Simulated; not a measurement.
Job for the program: R-CCSD(T)/aug-cc-pV(D+d)Z on NH3 (SMILES N) with ghost functions, monomers drawn apart or pushed together. Files ending in .json are basis or fitting sets from the Basis Set Exchange.

Input:
```yaml
crystal:
  periodic: [false, false, false]
  atoms:
    - {symbol: N, position_ang: [0.06952920, 0.16398241, -0.00728442]}
    - {symbol: H, position_ang: [-0.74419316, 0.64333838, 0.35970385]}
    - {symbol: H, position_ang: [0.03778779, -0.79277051, 0.32469213]}
    - {symbol: H, position_ang: [0.89048827, 0.60125531, 0.39447269]}
basis:
  gaussian:
    orbitals: aug-cc-pV_D+d_Z.json
    ghost_atoms:
      - {symbol: Si, position_ang: [-0.07705082, -0.07570141, 6.55197839]}
      - {symbol: H, position_ang: [1.15814415, 0.61198423, 6.11432069]}
      - {symbol: H, position_ang: [-0.11044164, -0.12982938, 8.03132162]}
      - {symbol: H, position_ang: [-0.09687483, -1.45281821, 6.01036762]}
      - {symbol: H, position_ang: [-1.25932246, 0.66722685, 6.06158510]}
magnetization: {spin_polarized: false}
correlation: {method: ccsd_t, electrons: outside_noble_gas}
scf: {lower_state_search: off}
```

Program output:

```
WARN dft: RAYON_NUM_THREADS=1 ignored (pool sized by the plan → 1); use --threads N
Functional definition: HF
these checks for a lower state are left out or cut short: stability, starts, cluster_reference, orbital_swaps, neighbouring_geometries, increment
integrals: 0.17 GiB planned
986 factors; integrals over basis functions are off by at most 2.0e-3 eV
mean field: 0.16 GiB planned
mean field evaluation 1: about -1527.4356 eV, gradient 3.1e1 eV
mean field evaluation 2: about -1527.4352 eV, gradient 3.1e1 eV
mean field evaluation 4: about -1529.4147 eV, gradient 1.6e0 eV
mean field evaluation 8: about -1529.4263 eV, gradient 6.4e-4 eV
mean field -1529.42628419 eV, -56.2053792617 hartree, gradient 2.5e-6 eV, S^2 0.000000; 0 other end points of the search recorded, 0 dependent functions left out
1 core orbitals not correlated
reference -1529.42628419 eV, -56.2053792617 hartree; 4, 4 occupied and 113, 113 virtual orbitals, 986 factors
second order -5.42587602 eV of doubles, -0.00000000 eV of singles
coupled cluster: 0.62 GiB planned
cycle   1  -5.68452519 eV  change   -2.6e-1 eV  update   4.4e-2
cycle   2  -5.81000229 eV  change   -1.3e-1 eV  update   1.3e-2
cycle   3  -5.83537142 eV  change   -2.5e-2 eV  update   5.5e-3
cycle   4  -5.83466382 eV  change    7.1e-4 eV  update   1.3e-3
cycle   5  -5.83458798 eV  change    7.6e-5 eV  update   5.1e-4
cycle   6  -5.83460726 eV  change   -1.9e-5 eV  update   1.6e-4
cycle   7  -5.83456872 eV  change    3.9e-5 eV  update   6.5e-5
cycle   8  -5.83455574 eV  change    1.3e-5 eV  update   2.7e-5
cycle   9  -5.83455451 eV  change    1.2e-6 eV  update   1.1e-5
cycle  10  -5.83455380 eV  change    7.2e-7 eV  update   4.1e-6
perturbative correction -0.14849224 eV, -0.0054569891 hartree
Total energy: -1535.40933023 eV, -56.4252521480 hartree
Checks for a lower state left out: stability, starts, cluster_reference, orbital_swaps, neighbouring_geometries, increment
```

The calculation finished and met its thresholds.

Cost: roughly 4 core-seconds.
